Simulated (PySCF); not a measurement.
# C5H9N (pivalonitrile): levels of theory compared

Wanted: a comparison of 6 runs (HF/STO-3G, B3LYP/6-31G*, B3LYP/6-31+G*, TPSS/6-31+G*, B3LYP/cc-pVDZ, B3LYP/6-311G**) of C5H9N (pivalonitrile). The job is set up through a Python script.

Program for the calculation: PySCF 2.14.0.

**1. The system as given**

C5H9N: 15 atoms, total charge 0, spin state singlet. SMILES: `CC(C)(C)C#N`. The coordinates come from a PBE0-D4/def2-TZVP relaxation.

Bond lengths: C1–C2 1.531 Å, C2–C3 1.531 Å, C2–C4 1.531 Å, C2–C5 1.466 Å, C5–N6 1.150 Å, C1–H7 1.093 Å, C1–H8 1.091 Å, C1–H9 1.091 Å, C3–H10 1.091 Å, C3–H11 1.093 Å, C3–H12 1.091 Å, C4–H13 1.091 Å, C4–H14 1.093 Å, C4–H15 1.091 Å. Some angles: C1–C2–C3 110.4°, C1–C2–C4 110.4°, C1–C2–C5 108.6°, C3–C2–C4 110.4°, C3–C2–C5 108.6°, C4–C2–C5 108.6°, C2–C5–N6 180.0°, C2–C1–H7 109.3°, C2–C1–H8 111.1°, C2–C1–H9 111.1°.

**2. Energy and forces at HF/STO-3G (run 1)**

The input, calc.py:

```python
from pyscf import gto

mol = gto.M(
    atom=[
    ('C', (-0.570320, -0.557460, 1.247450)),
    ('C', (-0.057950, 0.186120, 0.011010)),
    ('C', (1.472110, 0.153660, -0.034410)),
    ('C', (-0.641880, -0.431590, -1.262420)),
    ('C', (-0.492870, 1.583980, 0.093630)),
    ('N', (-0.833980, 2.680430, 0.158520)),
    ('H', (-0.252250, -1.601440, 1.197460)),
    ('H', (-1.659980, -0.529960, 1.298830)),
    ('H', (-0.171850, -0.117930, 2.163310)),
    ('H', (1.850770, 0.692510, -0.904480)),
    ('H', (1.808650, -0.883880, -0.096200)),
    ('H', (1.901360, 0.603760, 0.862200)),
    ('H', (-0.295270, 0.098740, -2.150890)),
    ('H', (-0.323950, -1.474260, -1.335440)),
    ('H', (-1.732620, -0.402690, -1.248560)),
],
    verbose=4,
    basis='sto-3g',
    max_memory=1860,
    spin=0,
)

mf = mol.RHF()
mf.conv_tol = 1e-10
mf.kernel()
if not mf.converged:
    mf = mf.newton().run(mf.mo_coeff, mf.mo_occ)

etot = mf.e_tot
print('Final energy', etot)
grad = mf.nuc_grad_method().kernel()
mf.analyze()
```

Started as:

```sh
$ OMP_NUM_THREADS=1 python calc.py
```

The log of the run:

```text
PySCF version 2.14.0

[... 68 lines left out ...]
Final energy -246.01026278781507
[... 16 lines left out ...]
Two-electron Coulomb Energy =          346.679622264332352
[... 6 lines left out ...]
MO #4   energy= -11.0605554906689  occ= 2
[... 4 lines left out ...]
MO #9   energy= -0.92019286089828  occ= 2
[... 4 lines left out ...]
MO #14  energy= -0.595766213844127 occ= 2
[... 4 lines left out ...]
MO #19  energy= -0.471189431188561 occ= 2
[... 4 lines left out ...]
MO #24  energy= 0.370681422263215  occ= 0
[... 4 lines left out ...]
MO #29  energy= 0.639975227483474  occ= 0
[... 4 lines left out ...]
MO #34  energy= 0.742561407059268  occ= 0
[... 4 lines left out ...]
MO #39  energy= 1.36561048733574   occ= 0
[... 18 lines left out ...]
pop of  3 C 2s            1.02179
pop of  3 C 2px           1.04059
pop of  3 C 2py           1.03556
pop of  3 C 2pz           0.99898
pop of  4 C 1s            1.99993
pop of  4 C 2s            1.05366
pop of  4 C 2px           0.96588
pop of  4 C 2py           1.00898
pop of  4 C 2pz           0.96142
pop of  5 N 1s            1.99990
pop of  5 N 2s            1.62624
pop of  5 N 2px           1.08747
pop of  5 N 2py           1.37840
pop of  5 N 2pz           1.05742
pop of  6 H 1s            0.96201
pop of  7 H 1s            0.95948
pop of  8 H 1s            0.95947
pop of  9 H 1s            0.95948
pop of  10 H 1s           0.96201
pop of  11 H 1s           0.95948
pop of  12 H 1s           0.95947
pop of  13 H 1s           0.96200
pop of  14 H 1s           0.95948
 ** Mulliken atomic charges  **
charge of    0C =     -0.09671
charge of    1C =      0.07227
charge of    2C =     -0.09670
charge of    3C =     -0.09671
charge of    4C =      0.01014
charge of    5N =     -0.14941
charge of    6H =      0.03799
charge of    7H =      0.04052
charge of    8H =      0.04053
charge of    9H =      0.04052
charge of   10H =      0.03799
charge of   11H =      0.04052
charge of   12H =      0.04053
charge of   13H =      0.03800
charge of   14H =      0.04052
Dipole moment(X, Y, Z, Debye):  0.95978, -3.08484, -0.18248
```

Wall time 2.6 s (1 thread of Arm Neoverse V2, shared host); peak memory 0.12 GiB.

**3. Energy and gradient at B3LYP/6-31G(d) (spherical functions) (run 2)**

The input, job.py:

```python
from pyscf import gto, dft

system = gto.Mole()
system.atom = '''
C     -1.077749    -1.053447     2.357339
C     -0.109510     0.351716     0.020806
C      2.781885     0.290375    -0.065025
C     -1.212977    -0.815587    -2.385628
C     -0.931389     2.993288     0.176935
N     -1.575994     5.065279     0.299559
H     -0.476683    -3.026283     2.262871
H     -3.136908    -1.001479     2.454433
H     -0.324749    -0.222855     4.088063
H      3.497448     1.308654    -1.709219
H      3.417853    -1.670291    -0.181792
H      3.593050     1.140941     1.629322
H     -0.557979     0.186592    -4.064593
H     -0.612177    -2.785948    -2.523616
H     -3.274177    -0.760974    -2.359436
'''
system.charge = 0
system.basis = '6-31g*'
system.unit = 'bohr'
system.max_memory = 1860
system.verbose = 4
system.build()

calc0 = dft.RKS(system, xc='b3lyp')
calc0.conv_tol = 1e-10
calc0.grids.level = 5
calc0.kernel()
if not calc0.converged:
    calc0 = calc0.newton().run(calc0.mo_coeff, calc0.mo_occ)

e_tot = calc0.e_tot
print('Final energy', e_tot)
grad = calc0.nuc_grad_method().kernel()
calc0.analyze()
```

Started as:

```sh
$ OMP_NUM_THREADS=1 python job.py
```

The log of the run:

```text
PySCF version 2.14.0

[... 107 lines left out ...]
MO #2   energy= -10.2388685650446  occ= 2
[... 9 lines left out ...]
MO #12  energy= -0.505721153364316 occ= 2
[... 9 lines left out ...]
MO #22  energy= -0.31719040267512  occ= 2
[... 9 lines left out ...]
MO #32  energy= 0.181462861728737  occ= 0
[... 9 lines left out ...]
MO #42  energy= 0.524444911737405  occ= 0
[... 9 lines left out ...]
MO #52  energy= 0.771533298141454  occ= 0
[... 9 lines left out ...]
MO #62  energy= 0.936006060068762  occ= 0
[... 9 lines left out ...]
MO #72  energy= 1.41446387805253   occ= 0
[... 9 lines left out ...]
MO #82  energy= 1.97598331850212   occ= 0
[... 9 lines left out ...]
MO #92  energy= 2.24825257227048   occ= 0
[... 9 lines left out ...]
MO #102 energy= 3.31616106508606   occ= 0
[... 81 lines left out ...]
pop of  5 N 3dxy          0.00393
pop of  5 N 3dyz          0.00251
pop of  5 N 3dz^2         0.00216
pop of  5 N 3dxz          0.00025
pop of  5 N 3dx2-y2       0.00528
pop of  6 H 1s            0.89037
pop of  6 H 2s            0.00698
pop of  7 H 1s            0.88443
pop of  7 H 2s            0.00742
pop of  8 H 1s            0.88442
pop of  8 H 2s            0.00742
pop of  9 H 1s            0.88443
pop of  9 H 2s            0.00742
pop of  10 H 1s           0.89037
pop of  10 H 2s           0.00698
pop of  11 H 1s           0.88443
pop of  11 H 2s           0.00742
pop of  12 H 1s           0.88442
pop of  12 H 2s           0.00742
pop of  13 H 1s           0.89037
pop of  13 H 2s           0.00698
pop of  14 H 1s           0.88443
pop of  14 H 2s           0.00742
 ** Mulliken atomic charges  **
charge of    0C =     -0.29062
charge of    1C =      0.05982
charge of    2C =     -0.29061
charge of    3C =     -0.29061
charge of    4C =      0.07786
charge of    5N =     -0.22268
charge of    6H =      0.10265
charge of    7H =      0.10815
charge of    8H =      0.10815
charge of    9H =      0.10815
charge of   10H =      0.10265
charge of   11H =      0.10815
charge of   12H =      0.10815
charge of   13H =      0.10265
charge of   14H =      0.10814
Dipole moment(X, Y, Z, Debye):  1.15992, -3.72810, -0.22051
```

It took 59 s on 1 thread of Arm Neoverse V2, shared host; peak memory 1.1 GiB.

Runs 3 to 5 aren't shown in full; the table further down has their settings and results.

**4. Energy and forces at B3LYP/6-311G(d,p) (run 6)**

The input, job.py:

```python
import pyscf.grad
from pyscf import gto, dft

mol = gto.M(
    atom='''
C     -0.570320    -0.557460     1.247450
C     -0.057950     0.186120     0.011010
C      1.472110     0.153660    -0.034410
C     -0.641880    -0.431590    -1.262420
C     -0.492870     1.583980     0.093630
N     -0.833980     2.680430     0.158520
H     -0.252250    -1.601440     1.197460
H     -1.659980    -0.529960     1.298830
H     -0.171850    -0.117930     2.163310
H      1.850770     0.692510    -0.904480
H      1.808650    -0.883880    -0.096200
H      1.901360     0.603760     0.862200
H     -0.295270     0.098740    -2.150890
H     -0.323950    -1.474260    -1.335440
H     -1.732620    -0.402690    -1.248560
''',
    basis='6-311g**',
    max_memory=1860,
    verbose=3,
)

mf = dft.RKS(mol)
mf.xc = 'b3lyp'
mf.grids.level = 5
mf.conv_tol = 1e-10
mf.kernel()
if not mf.converged:
    mf = mf.newton().run(mf.mo_coeff, mf.mo_occ)

energy = mf.e_tot
print('E(%s) = %.9f' % ('B3LYP', energy))
grad = mf.Gradients().kernel()
dip = mf.dip_moment()
pop, q = mf.mulliken_pop()
```

Started as:

```sh
$ OMP_NUM_THREADS=1 python job.py
```

The log of the run:

```text
converged SCF energy = -250.766621056521
[... 9 lines left out ...]
Dipole moment(X, Y, Z, Debye):  1.17674, -3.78218, -0.22370
[... 139 lines left out ...]
pop of  11 H 1s           0.27777
pop of  11 H 2s           0.46317
pop of  11 H 3s           0.11255
pop of  11 H 2px          0.00579
pop of  11 H 2py          0.00642
pop of  11 H 2pz          0.01024
pop of  12 H 1s           0.27777
pop of  12 H 2s           0.46317
pop of  12 H 3s           0.11254
pop of  12 H 2px          0.00567
pop of  12 H 2py          0.00663
pop of  12 H 2pz          0.01016
pop of  13 H 1s           0.27759
pop of  13 H 2s           0.46829
pop of  13 H 3s           0.11862
pop of  13 H 2px          0.00559
pop of  13 H 2py          0.01225
pop of  13 H 2pz          0.00473
pop of  14 H 1s           0.27777
pop of  14 H 2s           0.46317
pop of  14 H 3s           0.11255
pop of  14 H 2px          0.01296
pop of  14 H 2py          0.00492
pop of  14 H 2pz          0.00457
 ** Mulliken atomic charges  **
charge of    0C =     -0.23188
charge of    1C =     -0.27163
charge of    2C =     -0.23188
charge of    3C =     -0.23187
charge of    4C =      0.11867
charge of    5N =     -0.23460
charge of    6H =      0.11294
charge of    7H =      0.12406
charge of    8H =      0.12406
charge of    9H =      0.12406
charge of   10H =      0.11294
charge of   11H =      0.12406
charge of   12H =      0.12406
charge of   13H =      0.11294
charge of   14H =      0.12405
```

Run time: 2.1 min. Hardware: 1 thread of Arm Neoverse V2, shared host; peak memory 2.1 GiB.

**5. All runs side by side**

```csv
run,level,integration grid,energy (Eh),dipole moment (D),HOMO energy (eV),LUMO energy (eV),wall time
1,HF/STO-3G,–,-246.010263,3.24,-10.69,10.09,2.6 s
2,B3LYP/6-31G* (spherical functions),5,-250.691041,3.91,-8.63,1.28,59 s
3,B3LYP/6-31+G* (spherical functions),5,-250.701179,4.18,-8.94,-0.15,82 s
4,TPSS/6-31+G* (spherical functions),5,-250.739861,4.12,-7.85,-0.29,2.6 min
5,B3LYP/cc-pVDZ,5,-250.703834,3.80,-8.72,1.04,84 s
6,B3LYP/6-311G**,5,-250.766621,3.97,-8.87,0.63,2.1 min
```

**6. Results**

| quantity | value |
| --- | --- |
| run 6: total energy | -250.76662 Eh |
| run 6: dipole moment | 3.97 D |
| run 6: HOMO energy | -8.87 eV |
| run 6: LUMO energy | 0.63 eV |
| run 6: HOMO–LUMO gap | 9.50 eV |
| run 6: largest force on an atom | 0.391 eV/Å |

In words: The dipole moment (its size) runs from 3.24 D (HF/STO-3G) to 4.18 D (B3LYP/6-31+G*). The two ends differ in method and basis. The HOMO–LUMO gap runs from 7.56 eV (TPSS/6-31+G*) to 20.77 eV (HF/STO-3G). Totals of different functionals can't be ranked against each other. In run 1 the basis is minimal, so the values are rough. All runs together took 8.5 min, the longest 2.6 min.
